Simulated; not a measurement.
Results of r²SCAN (plane waves, PAW) for tetragonal perovskite KNbO3 (high-temperature phase).

The run printed, among other lines:

```
Crystal: 5 atoms, lattice volume = 64.954 Å³
Basis set: ecut = 560 eV, 1959 PW (Γ), exchange–correlation on 96×96×96 points (27 copies of the dense FFT grid, shifted against one another)
Bands: 25, of which v1, the nominal top of the filled ones, is band 20 counted from 1 (19 counted from 0)
Symmetry: 8 space group operations
Space group: P4mm (ITA 99), of the structure as read, at distance tolerance 4.0e-5 Å
k-points: 75 of 512 (time reversal used)
Initial density: superposition of atomic densities (chi_scale 0.1, normalization cell, long waves kept (reshape's long-wave potential 0.00 eV rms))
Functional: x = r2scan, c = r2scan; τ floored in thin density (d = 2e-4 eV/Å³)
SCF iter   1: F=—  HF=-7819.280306 eV  |F-HF|=—  |Δ(HF+E_count)|=         —  Δρ=8.15e-2  dr2=6.05e0  dr2_τ=5.43e-1
SCF iter   2: F=—  HF=-7818.105344 eV  |F-HF|=—  |Δ(HF+E_count)|=    1.17e0  Δρ=4.27e-2  dr2=8.46e-1  dr2_τ=2.48e-1
  ...
SCF iter  10: F=—  HF=-7817.973167 eV  |F-HF|=—  |Δ(HF+E_count)|=   1.14e-6  Δρ=2.71e-6  dr2=5.99e-9  dr2_τ=1.20e-10
SCF iter  11: F=-7817.973167 eV  HF=-7817.973167 eV  |F-HF|=1.82e-12  |Δ(HF+E_count)|=  4.24e-10  Δρ=1.44e-7  dr2=1.52e-11  dr2_τ=1.60e-12
SCF 1 converged in 11 iterations: F = -7817.973167 eV  dr2 = 1.52e-11
SCF converged after 11 iterations
Free energy (F): -7817.973167 eV
Internal energy: -7817.973167 eV  (E = F + TS)
E sigma→0 (E₀):  -7817.973167 eV
Fermi energy:    8.951816 eV
--- Forces (eV/Å), atoms counted from 1 ---
  atom   1  K      0.00000000     0.00000000     0.00281769
  atom   2  Nb     0.00000000     0.00000000    -0.00341664
  atom   3  O      0.00000000     0.00000000    -0.00130269
  atom   4  O     -0.00000000     0.00000000    -0.00130269
  atom   5  O      0.00000000     0.00000000     0.00321834
--- Stress (GPa, compression-positive) ---
       -0.000220       0.000000      -0.000000
        0.000000      -0.000220       0.000000
       -0.000000       0.000000      -0.017657
  P = ⅓ Tr σ = -0.0060 GPa (-0.060 kbar)
```

Problem. Write an input file that could have produced this run (the log leaves some choices open).

Solution. Several could match; the one computed here: 
Input:
```yaml
crystal:
  lattice:
    - [3.9748585916, 0.0, 0.0]
    - [0.0, 3.9748585916, 0.0]
    - [0.0, 0.0, 4.1111543245]
  atoms:
    - { symbol: K, position: [0.5, 0.5, 0.5011569971] }
    - { symbol: Nb, position: [0.0, 0.0, 0.0186278079] }
    - { symbol: O, position: [0.5, 0.0, 0.9740451859] }
    - { symbol: O, position: [0.0, 0.5, 0.9740451859] }
    - { symbol: O, position: [0.0, 0.0, 0.4669248232] }
basis:
  ecutwfc: 560
  ecutrho_ratio: 4
  xc_grid: 3
kpoints:
  mp_grid: { grid: [8, 8, 8] }
  band_path:
    path:
      - [0.0, 0.0, 0.0]
      - [0.0, 0.071429, 0.0]
      - [0.0, 0.142857, 0.0]
      - [0.0, 0.214286, 0.0]
      - [0.0, 0.285714, 0.0]
      - [0.0, 0.357143, 0.0]
      - [0.0, 0.428571, 0.0]
      - [0.0, 0.5, 0.0]
      - [0.071429, 0.5, 0.0]
      - [0.142857, 0.5, 0.0]
      - [0.214286, 0.5, 0.0]
      - [0.285714, 0.5, 0.0]
      - [0.357143, 0.5, 0.0]
      - [0.428571, 0.5, 0.0]
      - [0.5, 0.5, 0.0]
      - [0.454545, 0.454545, 0.0]
      - [0.409091, 0.409091, 0.0]
      - [0.363636, 0.363636, 0.0]
      - [0.318182, 0.318182, 0.0]
      - [0.272727, 0.272727, 0.0]
      - [0.227273, 0.227273, 0.0]
      - [0.181818, 0.181818, 0.0]
      - [0.136364, 0.136364, 0.0]
      - [0.090909, 0.090909, 0.0]
      - [0.045455, 0.045455, 0.0]
      - [0.0, 0.0, 0.071429]
      - [0.0, 0.0, 0.142857]
      - [0.0, 0.0, 0.214286]
      - [0.0, 0.0, 0.285714]
      - [0.0, 0.0, 0.357143]
      - [0.0, 0.0, 0.428571]
      - [0.0, 0.0, 0.5]
      - [0.0, 0.071429, 0.5]
      - [0.0, 0.142857, 0.5]
      - [0.0, 0.214286, 0.5]
      - [0.0, 0.285714, 0.5]
      - [0.0, 0.357143, 0.5]
      - [0.0, 0.428571, 0.5]
      - [0.0, 0.5, 0.5]
      - [0.071429, 0.5, 0.5]
      - [0.142857, 0.5, 0.5]
      - [0.214286, 0.5, 0.5]
      - [0.285714, 0.5, 0.5]
      - [0.357143, 0.5, 0.5]
      - [0.428571, 0.5, 0.5]
      - [0.5, 0.5, 0.5]
      - [0.454545, 0.454545, 0.5]
      - [0.409091, 0.409091, 0.5]
      - [0.363636, 0.363636, 0.5]
      - [0.318182, 0.318182, 0.5]
      - [0.272727, 0.272727, 0.5]
      - [0.227273, 0.227273, 0.5]
      - [0.181818, 0.181818, 0.5]
      - [0.136364, 0.136364, 0.5]
      - [0.090909, 0.090909, 0.5]
      - [0.045455, 0.045455, 0.5]
      - [0.0, 0.5, 0.071429]
      - [0.0, 0.5, 0.142857]
      - [0.0, 0.5, 0.214286]
      - [0.0, 0.5, 0.285714]
      - [0.0, 0.5, 0.357143]
      - [0.0, 0.5, 0.428571]
      - [0.5, 0.5, 0.071429]
      - [0.5, 0.5, 0.142857]
      - [0.5, 0.5, 0.214286]
      - [0.5, 0.5, 0.285714]
      - [0.5, 0.5, 0.357143]
      - [0.5, 0.5, 0.428571]
    npoints: 1
hamiltonian:
  xc: r2scan
  dispersion: none
  pseudopotentials: { paw: { folder: ./paw }, kind: paw }
scf:
  occupations: { method: fermi_dirac, width: 0.01 }
  convergence: { dr2_threshold: 0.0000000005 }
output:
  forces: true
  stress: true
  eigenvalues: true
  write_bands: true
```

The PAW data were made under PBE.

Note: held by symmetry at 0 K, a high-temperature phase can be a saddle point.
